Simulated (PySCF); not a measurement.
H₂S, SMILES S. Atoms are numbered in the order given.

```xyz
3

S      0.0000     0.0000    -0.1047
H      0.0000    -0.9705     0.8376
H      0.0000     0.9705     0.8376
```
Charge 0, spin multiplicity 1.

The structure is a stationary point at PBE-D3(BJ)/def2-TZVPD.

Level of theory: CAM-B3LYP/def2-TZVPD run with PySCF.

Mulliken values depend strongly on the basis, most of all with diffuse functions as here. Atomic charges (e):

```tsv
atom	meta-Löwdin	IAO	Mulliken
S1	-0.20	___	-0.28
H2	0.10	___	0.14
H3	0.10	___	0.14
```

Task: Fill in the missing entries. (Estimate from the structure and the level; the computed values follow.)

Result: 
- S1, IAO: -0.20
- H2, IAO: 0.10
- H3, IAO: 0.10
